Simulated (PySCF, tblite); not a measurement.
# C5H8: changes of charge, electronic excitations, EPR parameters

What do calculations give for the changes of charge, electronic excitations, EPR parameters of C5H8 (`C#CCCC`)?

Computed with tblite 0.8.0 and PySCF 2.14.0 and routines of our own; the level stands in each step. Atoms count from 0.

## (1) The system as given

13 atoms, charge 0, multiplicity 1; geometry from: start built from the parent or by distance geometry.

## (2) Relaxing the molecule with GFN2-xTB

Job settings and geometry (Å):

```
{"job": {"kind": "relax", "xc": "GFN2-xTB", "basis": "xTB"}, "charge": 0, "multiplicity": 1}
C      3.016200     0.034700    -0.354200
C      1.816000    -0.199300    -0.433300
C      0.408500    -0.523500    -0.485000
C     -0.424000     0.431500     0.387300
C     -1.911300     0.102400     0.345600
H      4.030000     0.260100    -0.303200
H      0.053500    -0.415600    -1.537800
H      0.235600    -1.548300    -0.184400
H     -0.076700     0.318900     1.447100
H     -0.265900     1.457700     0.117800
H     -2.118100    -0.923200     0.652200
H     -2.478200     0.778800     0.982900
H     -2.294500     0.226700    -0.670700
```

Run with:

```console
$ OMP_NUM_THREADS=1 python redox_run.py task.json out
```

This one command runs all jobs of the session in turn.

Standard output:

```text
step      E/eV     max force
  0    -400.21680    3.327
  1    -400.00441    9.564
  2    -400.29491    0.684
  3    -400.29955    0.223
  4    -400.30185    0.240
  5    -400.30409    0.282
  6    -400.30482    0.131
  7    -400.30523    0.058
  8    -400.30556    0.099
  9    -400.30580    0.088
 10    -400.30593    0.038
 11    -400.30603    0.036
 12    -400.30612    0.065
 13    -400.30622    0.068
 14    -400.30630    0.039
 15    -400.30636    0.023
 16    -400.30641    0.038
 17    -400.30645    0.036
 18    -400.30649    0.018
 19    -400.30651    0.014
 20    -400.30653    0.023
 21    -400.30654    0.019
 22    -400.30655    0.007
```

Step by step: (the energy doesn't fall at every step)

```
step  energy from step 0 (eV)  largest force (eV/Å)
   0                   0.0000                3.3270
   1                   0.2124                9.5636
   2                  -0.0781                0.6836
   3                  -0.0828                0.2231
   4                  -0.0851                0.2405
   5                  -0.0873                0.2821
   6                  -0.0880                0.1310
   7                  -0.0884                0.0580
   8                  -0.0888                0.0989
   9                  -0.0890                0.0884
  10                  -0.0891                0.0384
  11                  -0.0892                0.0359
  12                  -0.0893                0.0651
  13                  -0.0894                0.0683
  14                  -0.0895                0.0387
  15                  -0.0896                0.0231
  16                  -0.0896                0.0380
  17                  -0.0897                0.0362
  18                  -0.0897                0.0175
  19                  -0.0897                0.0145
  20                  -0.0897                0.0229
  21                  -0.0897                0.0192
  22                  -0.0898                0.0071
```

Close pairs (by a distance rule), those that changed most:

```csv
bond,before (Å),after (Å),change (Å)
C0–C1,1.225,1.196,-0.029
C3–H8,1.121,1.092,-0.029
C2–H6,1.116,1.094,-0.022
C3–H9,1.073,1.092,+0.020
C2–H7,1.082,1.094,+0.013
C0–H5,1.040,1.049,+0.009
C2–C3,1.538,1.532,-0.006
C4–H12,1.093,1.088,-0.005
```

The final coordinates are the input of the step that follows.

## (3) Infrared spectrum with GFN2-xTB

Job settings and geometry (Å):

```
{"job": {"kind": "ir", "xc": "GFN2-xTB", "basis": "xTB"}, "charge": 0, "multiplicity": 1}
C      2.976727     0.043124    -0.354918
C      1.810899    -0.216673    -0.424010
C      0.394452    -0.511231    -0.490633
C     -0.418871     0.423554     0.411096
C     -1.906674     0.104900     0.337103
H      4.001405     0.260316    -0.302911
H      0.059061    -0.406413    -1.527085
H      0.234185    -1.549890    -0.185243
H     -0.070566     0.321751     1.441381
H     -0.246909     1.457657     0.104026
H     -2.095427    -0.919566     0.652357
H     -2.473009     0.770886     0.983987
H     -2.274050     0.222559    -0.680607
```

Standard output:

```text
mode    cm-1     km/mol
  1      84.8      0.03
  2     147.6      0.03
  3     230.4      0.03
  4     302.0      0.01
  5     335.2      0.66
  6     454.4      0.54
  7     640.2     23.76
  8     661.3     18.44
  9     780.4      6.81
 10     891.4      0.41
 11     918.8      6.17
 12    1022.8      3.15
 13    1091.7      0.97
 14    1093.2      1.09
 15    1115.9      4.30
 16    1222.3      0.17
 17    1268.4      0.11
 18    1276.6      0.11
 19    1353.5      2.73
 20    1417.7      1.00
 21    1453.8      1.16
 22    1496.6      0.17
 23    1505.5      2.84
 24    1506.0      1.62
 25    2298.1     20.33
 26    2938.2     21.81
 27    2954.3     25.89
 28    2974.5     50.01
 29    2988.0     33.83
 30    3026.4     60.57
 31    3030.0     50.44
 32    3038.9     36.17
 33    3399.2      2.19
ZPE 292.596  H(298)-E 312.032  G(298)-E 215.991 kJ/mol  S 322.13 J/(mol K)
```

Which atoms move in the most intense modes:

| cm⁻¹ | km/mol | atoms |
| --- | --- | --- |
| 640 | 23.8 | H5 82 %, C0 12 % |
| 2938 | 21.8 | H7 45 %, H6 43 % |
| 2954 | 25.9 | H6 48 %, H7 46 % |
| 2974 | 50.0 | H9 44 %, H8 42 % |
| 2988 | 33.8 | H8 47 %, H9 45 % |
| 3026 | 60.6 | H10 45 %, H12 44 % |
| 3030 | 50.4 | H12 41 %, H10 39 %, H11 11 % |
| 3039 | 36.2 | H11 82 % |

## (4) Geometry optimisation at PBE0-D3(BJ)/def2-SVP

The job, as its differences from that of step 3:

```diff
@@ -1,2 +1,2 @@
-{"job": {"kind": "ir", "xc": "GFN2-xTB", "basis": "xTB"}, "charge": 0, "multiplicity": 1}
+{"job": {"xc": "PBE0", "basis": "def2-SVP", "d3": "d3bj", "grid": 1, "kind": "geom"}, "charge": 0, "multiplicity": 1}
 C      2.976727     0.043124    -0.354918
```

Standard output:

```text
step   0  E = -194.89925039  max force = 0.022944
step   1  E = -194.90120665  max force = 0.003513
step   2  E = -194.90123245  max force = 0.000185
step   3  E = -194.90123243  max force = 0.000068
optimisation converged
```

Wall time 14 s (1 thread of Arm Neoverse V1, shared host).

Step by step:

```csv
step,energy from step 0 (eV),largest force component (eV/Å)
0,0.0000,1.1798
1,-0.0532,0.1806
2,-0.0539,0.0095
3,-0.0539,0.0035
```

Close pairs (by a distance rule), those that changed most:

```csv
bond,before (Å),after (Å),change (Å)
C0–H5,1.049,1.074,+0.025
C0–C1,1.196,1.211,+0.015
C4–H10,1.088,1.102,+0.014
C4–H12,1.088,1.102,+0.014
C4–H11,1.088,1.100,+0.013
C2–H6,1.094,1.105,+0.010
C2–H7,1.094,1.105,+0.010
C3–H8,1.092,1.102,+0.010
```

The end geometry stands in the next job.

| at the end point | value |
| --- | --- |
| point group (found at 0.08 Å tolerance) | Cs |
| rotational constants (GHz, main isotopes) | 23.717, 2.220, 2.110 |
| dipole moment (D) | 0.83 |

## (5) Harmonic vibrations (C5H8): PBE0-D3(BJ)/def2-SVP

Job settings and geometry (Å):

```
{"job": {"xc": "PBE0", "basis": "def2-SVP", "d3": "d3bj", "grid": 2, "kind": "hessian"}, "charge": 0, "multiplicity": 1}
C      3.017241     0.044108    -0.355175
C      1.834932    -0.211266    -0.418443
C      0.407456    -0.496898    -0.476479
C     -0.438800     0.419732     0.411193
C     -1.921658     0.100486     0.329185
H      4.066701     0.266022    -0.302917
H      0.067511    -0.415050    -1.524225
H      0.239919    -1.549897    -0.188130
H     -0.086132     0.331057     1.451798
H     -0.256604     1.466340     0.117076
H     -2.127752    -0.934800     0.645317
H     -2.511287     0.768196     0.974758
H     -2.300664     0.212521    -0.699414
```

Standard output:

```text
coarse grid: 10392 points
cycle   1  E = -194.8341811386  dE =  3.308e-01  |g| = 3.534e-01  |ddm| = 3.611e+00
cycle   2  E = -194.8416416792  dE = -7.461e-03  |g| = 3.192e-01  |ddm| = 8.136e-01
cycle   3  E = -194.8695255231  dE = -2.788e-02  |g| = 3.777e-02  |ddm| = 3.644e-01
cycle   4  E = -194.8697079082  dE = -1.824e-04  |g| = 2.673e-02  |ddm| = 5.819e-02
cycle   5  E = -194.8698621094  dE = -1.542e-04  |g| = 1.079e-02  |ddm| = 2.791e-02
cycle   6  E = -194.8698911941  dE = -2.908e-05  |g| = 1.746e-03  |ddm| = 1.068e-02
cycle   7  E = -194.8698920567  dE = -8.626e-07  |g| = 1.758e-04  |ddm| = 2.032e-03
final grid: 99016 points
cycle   8  E = -194.9012120945  dE = -2.240e-05  |g| = 6.249e-03  |ddm| = 2.447e-02
cycle   9  E = -194.9012095217  dE =  2.573e-06  |g| = 7.047e-03  |ddm| = 1.361e-02
cycle  10  E = -194.9012224323  dE = -1.291e-05  |g| = 1.436e-03  |ddm| = 7.311e-03
cycle  11  E = -194.9012229533  dE = -5.210e-07  |g| = 2.835e-04  |ddm| = 1.362e-03
cycle  12  E = -194.9012229729  dE = -1.958e-08  |g| = 6.553e-05  |ddm| = 3.272e-04
cycle  13  E = -194.9012229741  dE = -1.132e-09  |g| = 9.144e-06  |ddm| = 8.011e-05
cycle  14  E = -194.9012229741  dE = -1.893e-11  |g| = 2.896e-06  |ddm| = 1.292e-05
converged SCF energy = -194.9012229741

mode    cm-1
  1     103.1
  2     160.1
  3     248.9
  4     348.7
  5     367.1
  6     516.7
  7     690.2
  8     699.5
  9     745.5
 10     868.0
 11     891.5
 12     998.0
 13    1081.4
 14    1107.4
 15    1119.1
 16    1244.1
 17    1287.4
 18    1311.9
 19    1380.1
 20    1405.6
 21    1441.2
 22    1466.3
 23    1469.0
 24    1479.6
 25    2248.9
 26    3044.9
 27    3051.0
 28    3071.0
 29    3089.9
 30    3119.7
 31    3143.6
 32    3153.7
 33    3492.6
ZPE 298.144  H(298)-E 316.955  G(298)-E 222.144 kJ/mol  S 318.00 J/(mol K)
```

Run time: 2.8 min. Hardware: 1 thread of Arm Neoverse V1, shared host; peak memory 1.6 GiB.

Zero-point energy 298.14 kJ/mol (xTB gave 292.60).

## (6) Single point (C5H8): wB97X-D3(BJ)/ma-def2-TZVP

Geometry: PBE0-D3(BJ)/def2-SVP.

The job, as its differences from that of step 5:

```diff
@@ -1,2 +1,2 @@
-{"job": {"xc": "PBE0", "basis": "def2-SVP", "d3": "d3bj", "grid": 2, "kind": "hessian"}, "charge": 0, "multiplicity": 1}
+{"job": {"kind": "sp", "xc": "wB97X", "basis": "ma-def2-TZVP", "d3": "d3bj", "grid": 2}, "charge": 0, "multiplicity": 1}
 C      3.017241     0.044108    -0.355175
```

Standard output:

```text
coarse grid: 10392 points
cycle   1  E = -195.4483224789  dE =  5.613e-01  |g| = 2.827e-01  |ddm| = 2.996e+00
cycle   2  E = -195.4661635347  dE = -1.784e-02  |g| = 1.511e-01  |ddm| = 7.828e-01
cycle   3  E = -195.4709399453  dE = -4.776e-03  |g| = 5.387e-02  |ddm| = 3.204e-01
cycle   4  E = -195.4714985171  dE = -5.586e-04  |g| = 2.795e-02  |ddm| = 7.560e-02
cycle   5  E = -195.4716832269  dE = -1.847e-04  |g| = 3.217e-03  |ddm| = 3.769e-02
cycle   6  E = -195.4716859297  dE = -2.703e-06  |g| = 9.506e-04  |ddm| = 1.089e-02
final grid: 99016 points
cycle   7  E = -195.4564771107  dE = -4.175e-05  |g| = 2.320e-03  |ddm| = 1.522e-01
cycle   8  E = -195.4564780147  dE = -9.040e-07  |g| = 1.363e-03  |ddm| = 1.237e-02
cycle   9  E = -195.4564784272  dE = -4.125e-07  |g| = 3.554e-04  |ddm| = 1.899e-03
cycle  10  E = -195.4564784527  dE = -2.554e-08  |g| = 2.048e-04  |ddm| = 9.815e-04
cycle  11  E = -195.4564784626  dE = -9.841e-09  |g| = 3.042e-05  |ddm| = 2.276e-04
converged SCF energy = -195.4564784626
```

Wall time 9.7 s (1 thread of Arm Neoverse V1, shared host); peak memory 0.73 GiB.

## (7) Single point (C5H8+ (doublet)): wB97X-D3(BJ)/ma-def2-TZVP

Geometry: PBE0-D3(BJ)/def2-SVP, that of another charge or spin state.

The job, as its differences from that of step 6:

```diff
@@ -1,2 +1,2 @@
-{"job": {"kind": "sp", "xc": "wB97X", "basis": "ma-def2-TZVP", "d3": "d3bj", "grid": 2}, "charge": 0, "multiplicity": 1}
+{"job": {"kind": "sp", "xc": "wB97X", "basis": "ma-def2-TZVP", "d3": "d3bj", "grid": 2}, "charge": 1, "multiplicity": 2}
 C      3.017241     0.044108    -0.355175
```

Standard output:

```text
final grid: 99016 points
cycle   1  E = -195.0856297236  dE = -9.153e-10  |g| = 1.168e-05  |ddm| = 4.199e-05
converged SCF energy = -195.0856297236
```

Run time: 46 s. Hardware: 1 thread of Arm Neoverse V1, shared host; peak memory 0.81 GiB.

## (8) Optimising the geometry with GFN2-xTB

This step treats C₅H₈+ (doublet), labelled `[CH]=[C+]CCC` (the label fixes atoms and charge, not where charge and spin sit).

Job settings and geometry (Å):

```
{"job": {"kind": "relax", "xc": "GFN2-xTB", "basis": "xTB"}, "charge": 1, "multiplicity": 2}
C      3.033500     0.038000    -0.360500
C      1.824200    -0.202600    -0.441500
C      0.424900    -0.504500    -0.473300
C     -0.441300     0.434400     0.390600
C     -1.924900     0.096600     0.340500
H      4.055700     0.264300    -0.311700
H      0.067900    -0.409200    -1.535200
H      0.251400    -1.540900    -0.183100
H     -0.077100     0.324200     1.450600
H     -0.266000     1.463700     0.122400
H     -2.134700    -0.938800     0.638400
H     -2.519700     0.761500     0.974600
H     -2.311800     0.214900    -0.682800
```

Standard output:

```text
step      E/eV     max force
  0    -386.29758    2.367
  1    -386.26865    4.739
  2    -386.36431    0.377
  3    -386.37243    0.275
  4    -386.38497    0.158
  5    -386.38733    0.135
  6    -386.39097    0.113
  7    -386.39248    0.081
  8    -386.39309    0.041
  9    -386.39329    0.036
 10    -386.39352    0.047
 11    -386.39378    0.057
 12    -386.39403    0.043
 13    -386.39425    0.039
 14    -386.39444    0.037
 15    -386.39460    0.033
 16    -386.39470    0.023
 17    -386.39476    0.017
 18    -386.39479    0.014
 19    -386.39482    0.016
 20    -386.39484    0.012
 21    -386.39486    0.008
 22    -386.37028    0.778
 23    -386.38755    0.353
 24    -386.39206    0.533
 25    -386.39209    0.604
 26    -386.39442    0.075
 27    -386.39466    0.042
 28    -386.39481    0.024
 29    -386.39484    0.015
 30    -386.39488    0.013
 31    -386.39489    0.012
 32    -386.39491    0.010
 33    -386.39492    0.008
```

Along the way: (not every step is listed) (the energy doesn't fall at every step)

```
step  energy from step 0 (eV)  largest force (eV/Å)
   0                   0.0000                2.3670
   1                   0.0289                4.7387
   2                  -0.0667                0.3765
   3                  -0.0749                0.2753
   4                  -0.0874                0.1581
   5                  -0.0898                0.1347
   6                  -0.0934                0.1127
   7                  -0.0949                0.0810
   8                  -0.0955                0.0414
  10                  -0.0959                0.0471
  12                  -0.0965                0.0432
  14                  -0.0969                0.0370
  16                  -0.0971                0.0233
  18                  -0.0972                0.0137
  20                  -0.0973                0.0124
  22                  -0.0727                0.7783
  24                  -0.0945                0.5328
  26                  -0.0968                0.0753
  28                  -0.0972                0.0240
  29                  -0.0973                0.0149
  30                  -0.0973                0.0127
  31                  -0.0973                0.0120
  32                  -0.0973                0.0103
  33                  -0.0973                0.0084
```

Close pairs (by a distance rule), those that changed most:

```csv
bond,before (Å),after (Å),change (Å)
C2–C3,1.542,1.510,-0.032
C3–H9,1.078,1.105,+0.027
C3–H8,1.126,1.102,-0.025
C0–C1,1.236,1.213,-0.023
C2–H6,1.124,1.104,-0.020
C3–C4,1.522,1.504,-0.018
C2–H7,1.090,1.105,+0.015
C4–H12,1.100,1.091,-0.010
```

The final coordinates are the input of the step that follows.

## (9) Infrared spectrum with GFN2-xTB

Job settings and geometry (Å):

```
{"job": {"kind": "ir", "xc": "GFN2-xTB", "basis": "xTB"}, "charge": 1, "multiplicity": 2}
C      3.014228     0.026891    -0.345258
C      1.823639    -0.191140    -0.417115
C      0.423999    -0.445612    -0.499815
C     -0.453905     0.398566     0.393523
C     -1.923939     0.081932     0.349724
H      4.053347     0.202194    -0.289860
H      0.123441    -0.364427    -1.559421
H      0.265671    -1.520035    -0.294777
H     -0.093668     0.368237     1.434139
H     -0.303990     1.459909     0.126467
H     -2.153738    -0.856801     0.865365
H     -2.494494     0.856262     0.858515
H     -2.294943    -0.036117    -0.668927
```

Standard output:

```text
mode    cm-1     km/mol
  1      64.2      2.07
  2     126.0     11.33
  3     158.1      1.70
  4     314.2     21.52
  5     350.5      3.37
  6     479.1      0.26
  7     617.7     50.66
  8     640.2     66.13
  9     647.9      1.61
 10     681.4     35.20
 11     911.1      8.21
 12     924.8     16.89
 13     981.5     20.47
 14    1029.8      5.12
 15    1036.6     18.13
 16    1092.5     24.62
 17    1115.0     22.17
 18    1216.6     86.05
 19    1250.3    128.14
 20    1294.4     14.06
 21    1316.7     87.27
 22    1357.7    134.61
 23    1370.5    319.61
 24    1424.4      5.73
 25    2165.1    542.46
 26    2798.5     17.57
 27    2813.4     45.51
 28    2852.4     41.61
 29    2880.9     36.28
 30    2936.3     67.84
 31    3008.5     55.39
 32    3043.6     29.19
 33    3327.9    138.37
ZPE 276.504  H(298)-E 296.922  G(298)-E 197.303 kJ/mol  S 334.12 J/(mol K)
```

The strongest bands and the atoms that carry them (share of the mass-weighted mode):

```
cm⁻¹  km/mol                               atoms
1217    86.0  C2 19 %, H7 18 %, H6 16 %, H8 15 %
1250   128.1                    H6 45 %, H7 39 %
1317    87.3           H8 36 %, H9 29 %, C3 17 %
1358   134.6                  H11 37 %, H10 26 %
1370   319.6         H12 38 %, H10 31 %, C4 11 %
2165   542.5                    C1 59 %, C0 30 %
2936    67.8                            H10 89 %
3328   138.4                    H5 86 %, C0 13 %
```

## (10) Relaxing the molecule at PBE0-D3(BJ)/def2-SVP

This step treats C₅H₈+ (doublet), labelled `[CH]=[C+]CCC` (the label fixes atoms and charge, not where charge and spin sit).

The job, as its differences from that of step 9:

```diff
@@ -1,2 +1,2 @@
-{"job": {"kind": "ir", "xc": "GFN2-xTB", "basis": "xTB"}, "charge": 1, "multiplicity": 2}
+{"job": {"xc": "PBE0", "basis": "def2-SVP", "d3": "d3bj", "grid": 1, "kind": "geom"}, "charge": 1, "multiplicity": 2}
 C      3.014228     0.026891    -0.345258
```

Standard output:

```text
step   0  E = -194.53593511  max force = 0.073170
step   1  E = -194.54157169  max force = 0.004835
step   2  E = -194.54187206  max force = 0.003455
step   3  E = -194.54200521  max force = 0.002308
step   4  E = -194.54209417  max force = 0.002440
step   5  E = -194.54216918  max force = 0.004099
step   6  E = -194.54227428  max force = 0.004282
step   7  E = -194.54269804  max force = 0.008803
step   8  E = -194.52951329  max force = 0.036265
step   9  E = -194.54090430  max force = 0.009147
step  10  E = -194.54297449  max force = 0.007638
step  11  E = -194.54405196  max force = 0.008463
step  12  E = -194.54487398  max force = 0.003033
step  13  E = -194.54496012  max force = 0.006558
step  14  E = -194.54507692  max force = 0.003645
step  15  E = -194.54513151  max force = 0.000776
step  16  E = -194.54513800  max force = 0.000348
optimisation converged
```

Wall time 1.9 min (1 thread of Arm Neoverse V1, shared host); peak memory 0.47 GiB.

The steps of the relaxation: (the energy doesn't fall at every step)

```csv
step,energy from step 0 (eV),largest force component (eV/Å)
0,0.0000,3.7626
1,-0.1534,0.2486
2,-0.1616,0.1777
3,-0.1652,0.1187
4,-0.1676,0.1255
5,-0.1696,0.2108
6,-0.1725,0.2202
7,-0.1840,0.4527
8,0.1747,1.8648
9,-0.1352,0.4704
10,-0.1916,0.3928
11,-0.2209,0.4352
12,-0.2432,0.1560
13,-0.2456,0.3372
14,-0.2488,0.1874
15,-0.2502,0.0399
16,-0.2504,0.0179
```

Distances of close pairs at the start and the end, largest changes first:

| bond | before (Å) | after (Å) | change (Å) |
| --- | --- | --- | --- |
| C2–C3 | 1.510 | 1.642 | +0.131 |
| C0–C1 | 1.213 | 1.246 | +0.033 |
| C0–H5 | 1.055 | 1.084 | +0.029 |
| C1–C2 | 1.425 | 1.401 | -0.024 |
| C4–H11 | 1.088 | 1.108 | +0.020 |
| C4–H12 | 1.091 | 1.099 | +0.008 |
| C3–H9 | 1.105 | 1.099 | -0.006 |
| C4–H10 | 1.095 | 1.099 | +0.004 |

The final coordinates are the input of the step that follows.

| at the end point | value |
| --- | --- |
| point group (found at 0.08 Å tolerance) | Cs |
| rotational constants (GHz, main isotopes) | 20.528, 2.323, 2.175 |
| ⟨S²⟩ | 0.756 |

[end of part 1 of 2]
